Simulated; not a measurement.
This session for a ladder of basis sets of C2H3O (charge -1), SMILES C=C[O-] with the Python package of the program (0.2.0) holds a mistake.

Notebook, run cell by cell (the value of a cell's last expression is shown):

**Cell 1**
```python
import warnings

import dft as az
```

**Cell 2**
```python
warnings.simplefilter("ignore", az.DeckWarning)
```

**Cell 3**
```python
molecule = (
    az.Crystal.molecule()
    .atom("C", (-0.6885, -0.0812, -0.0131))
    .atom("C", (0.6436, 0.0623, 0.0128))
    .atom("O", (1.5578, -0.7961, 0.0719))
    .atom("H", (-1.1297, -1.0711, 0.019))
    .atom("H", (-1.3422, 0.779, -0.066))
    .atom("H", (0.959, 1.1072, -0.0247))
)
```

**Cell 4**
```python
model = molecule.calculation()
model = model.functional("PBE0", dispersion="d3bj")
model = model.charge(-1)
model = model.basis(500)
```

**Cell 5**
```python
energies = {}
for basis in ["STO-3G", "6-31G", "6-31G*", "def2-SVP", "def2-SVPD", "def2-TZVP", "def2-TZVPP"]:
    rep = model.basis(gaussian=basis).run(threads=1).report
    size = rep["n_frozen"] + rep["n_occupied"][0] + rep["n_virtual"][0]
    energies[basis] = (rep["reference_energy_ev"] / 27.211386246, rep["free_energy_ev"] / 27.211386246)
    print(f"{basis:14s} {size:4d} orbitals  reference {energies[basis][0]:14.6f} Ha  total {energies[basis][1]:14.6f} Ha")
```
Output:
```text
Traceback (most recent call last):
  File "<cell 5>", line 3, in <module>
    rep = model.basis(gaussian=basis).run(threads=1).report
          ~~~~~~~~~~~~~~~~~~~~~~~~~~~~~~~^^^^^^^^^^^
  ...
dft.RefusalError: invalid value for `basis.gaussian`: such a run doesn't read basis.ecutwfc; remove what it names
```

Why does it end like this?

The fault: a plane-wave cutoff beside a Gaussian basis. The correction:

```diff
--- before
+++ after
@@
 model = model.charge(-1)
-model = model.basis(500)
```

Run as a notebook:

(earlier cells as before)

**Cell 4**
```python
model = molecule.calculation()
model = model.functional("PBE0", dispersion="d3bj")
model = model.charge(-1)
```

**Cell 5**
```python
energies = {}
for basis in ["STO-3G", "6-31G", "6-31G*", "def2-SVP", "def2-SVPD", "def2-TZVP", "def2-TZVPP"]:
    rep = model.basis(gaussian=basis).run(threads=1).report
    size = rep["n_frozen"] + rep["n_occupied"][0] + rep["n_virtual"][0]
    energies[basis] = (rep["reference_energy_ev"] / 27.211386246, rep["free_energy_ev"] / 27.211386246)
    print(f"{basis:14s} {size:4d} orbitals  reference {energies[basis][0]:14.6f} Ha  total {energies[basis][1]:14.6f} Ha")
```
Output:
```text
STO-3G           18 orbitals  reference    -150.884179 Ha  total    -150.886409 Ha
6-31G            33 orbitals  reference    -152.982105 Ha  total    -152.984335 Ha
6-31G*           51 orbitals  reference    -153.024978 Ha  total    -153.027208 Ha
def2-SVP         57 orbitals  reference    -152.920489 Ha  total    -152.922719 Ha
def2-SVPD        87 orbitals  reference    -152.949445 Ha  total    -152.951675 Ha
def2-TZVP       111 orbitals  reference    -153.110631 Ha  total    -153.112861 Ha
def2-TZVPP      135 orbitals  reference    -153.111832 Ha  total    -153.114061 Ha
```

**Cell 6**
```python
last = energies["def2-TZVPP"][1]
for basis, (_, total) in energies.items():
    print(f"{basis:14s} lies {27.211386 * (total - last):9.4f} eV above def2-TZVPP")
```
Output:
```text
STO-3G         lies   60.6175 eV above def2-TZVPP
6-31G          lies    3.5300 eV above def2-TZVPP
6-31G*         lies    2.3634 eV above def2-TZVPP
def2-SVP       lies    5.2067 eV above def2-TZVPP
def2-SVPD      lies    4.4188 eV above def2-TZVPP
def2-TZVP      lies    0.0327 eV above def2-TZVPP
def2-TZVPP     lies    0.0000 eV above def2-TZVPP
```

Reading the output:
- The drop along the ladder measures the basis error, and is no property of the molecule.
- The geometry is a force-field or estimated start, not a minimum of this method, and the last set is no limit. Much of the fall in a total is atomic energy, which cancels in bond and reaction energies.
- Total less reference energy is the dispersion correction.
- Totals across families of basis sets mostly measure their core functions.
- Hardware and time: 7.7 s on 1 thread of Arm Neoverse V1, with other jobs on the host, peak memory 0.23 GiB.
